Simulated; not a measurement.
# Nudged elastic band run: C₃H₄F₂

Input file:

```yaml
crystal:
  periodic: [false, false, false]
  atoms:
    - { symbol: C, position_ang: [-0.082468, -0.90969, -0.710637] }
    - { symbol: C, position_ang: [0.48141, 0.195006, 0.109148] }
    - { symbol: F, position_ang: [1.829375, 0.312973, 0.067152] }
    - { symbol: C, position_ang: [-0.199659, 1.070154, 0.872864] }
    - { symbol: F, position_ang: [-1.54283, 1.0172, 0.966171] }
    - { symbol: H, position_ang: [-1.183967, -0.92839, -0.62038] }
    - { symbol: H, position_ang: [0.3218, -1.890282, -0.381563] }
    - { symbol: H, position_ang: [0.188779, -0.783767, -1.780079] }
    - { symbol: H, position_ang: [0.276062, 1.870495, 1.460224] }
basis:
  gaussian: { orbitals: def2-SVP }
hamiltonian:
  xc: pbe
  dispersion: d4
neb:
  order_check: false
  images: 7
  f_tol: 0.05
  max_iterations: 60
  initial_path: idpp
  final_atoms:
    - { symbol: C, position_ang: [-0.09325742, -0.88989361, -0.73464325] }
    - { symbol: C, position_ang: [0.4114959, 0.3284812, -0.0468927] }
    - { symbol: F, position_ang: [1.54740263, 0.85336755, -0.5638782] }
    - { symbol: C, position_ang: [-0.1359841, 0.94861495, 1.01553748] }
    - { symbol: F, position_ang: [-1.26595428, 0.48753624, 1.58649703] }
    - { symbol: H, position_ang: [-0.30657011, -0.6781363, -1.803566] }
    - { symbol: H, position_ang: [-1.01953555, -1.24671519, -0.24860655] }
    - { symbol: H, position_ang: [0.66453701, -1.70090352, -0.7039439] }
    - { symbol: H, position_ang: [0.28636791, 1.85134768, 1.48239609] }
```

Command:

```bash
$ dft run input.yaml --threads 1 --pin off --max-ram 2048MiB --backend cpu --events-out ev --progress --plain --runs-dir out
```

Output, in part (warnings, iteration lines, the closing report on the highest movable image, with atoms numbered from 0):

```
NEB end point (image 0): max|allowed force component| = 7.905e-3 eV/Å (the criterion of neb.relax_end_points is 1.000e-2)
NEB end point (image 8): max|allowed force component| = 1.186e-2 eV/Å (the criterion of neb.relax_end_points is 1.000e-2)
NEB iter   1: max|band force component| = 6.049e-1 eV/Å  barrier→ = 0.1029 eV  barrier← = 0.1029 eV  Δτ_max = 0.0304 Å  (254 SCF iters)
NEB iter   2: max|band force component| = 3.500e-1 eV/Å  barrier→ = 0.0838 eV  barrier← = 0.0838 eV  CI = image 4  Δτ_max = 0.0242 Å  (219 SCF iters)
NEB iter   3: max|band force component| = 1.094e-1 eV/Å  barrier→ = 0.0793 eV  barrier← = 0.0793 eV  CI = image 4  Δτ_max = 0.0106 Å  (221 SCF iters)
NEB iter   4: max|band force component| = 3.683e-2 eV/Å  barrier→ = 0.0791 eV  barrier← = 0.0791 eV  CI = image 4  Δτ_max = 0.0000 Å  (431 SCF iters)
Total energy: -8593.24685685 eV, -315.7959972774 hartree
Atom 0 at    -0.156447    -0.785649    -0.830638 Å, force    -0.010881     0.004677     0.018287 eV/Å
Atom 1 at     0.437321     0.322761    -0.019478 Å, force     0.008072    -0.003281    -0.014850 eV/Å
Atom 2 at     1.581382     0.859669    -0.503294 Å, force    -0.005329    -0.001504     0.004047 eV/Å
Atom 3 at    -0.057115     0.823606     1.127333 Å, force     0.014519     0.012441     0.000895 eV/Å
Atom 4 at    -1.194044     0.323438     1.650536 Å, force    -0.005371    -0.007057    -0.003303 eV/Å
Atom 5 at    -1.179714    -0.535805    -1.178390 Å, force     0.001098     0.001724    -0.002331 eV/Å
Atom 6 at    -0.227950    -1.726619    -0.247643 Å, force     0.002800    -0.000990    -0.000824 eV/Å
Atom 7 at     0.479796    -0.969136    -1.716048 Å, force     0.001829    -0.005180    -0.008234 eV/Å
Atom 8 at     0.405273     1.641433     1.700522 Å, force    -0.006737    -0.000831     0.006314 eV/Å
Dipole moment:    -0.032019    -0.096552    -0.090861 e Å
```

It converged. A vibrational analysis at the climbing image gives one clearly imaginary mode, 176i cm⁻¹: a first-order saddle point.

Final band (atoms are numbered from 1 in the order of the input):

```json
{"image": "0", "path coordinate (Å)": "0.00", "energy (eV)": "0.000", "dihedral H6–C1–C2–F3 (°)": "-180"}
{"image": "1", "path coordinate (Å)": "0.39", "energy (eV)": "0.012", "dihedral H6–C1–C2–F3 (°)": "-165"}
{"image": "2", "path coordinate (Å)": "0.77", "energy (eV)": "0.040", "dihedral H6–C1–C2–F3 (°)": "-151"}
{"image": "3", "path coordinate (Å)": "1.16", "energy (eV)": "0.068", "dihedral H6–C1–C2–F3 (°)": "-136"}
{"image": "4", "path coordinate (Å)": "1.55", "energy (eV)": "0.079", "dihedral H6–C1–C2–F3 (°)": "-120"}
{"image": "5", "path coordinate (Å)": "1.94", "energy (eV)": "0.068", "dihedral H6–C1–C2–F3 (°)": "-104"}
{"image": "6", "path coordinate (Å)": "2.33", "energy (eV)": "0.040", "dihedral H6–C1–C2–F3 (°)": "-89"}
{"image": "7", "path coordinate (Å)": "2.72", "energy (eV)": "0.012", "dihedral H6–C1–C2–F3 (°)": "-74"}
{"image": "8", "path coordinate (Å)": "3.11", "energy (eV)": "0.000", "dihedral H6–C1–C2–F3 (°)": "-59"}
```

Time of the run: 2.4 min on 1 thread of Arm Neoverse N1 (shared host), peak memory 0.12 GiB.
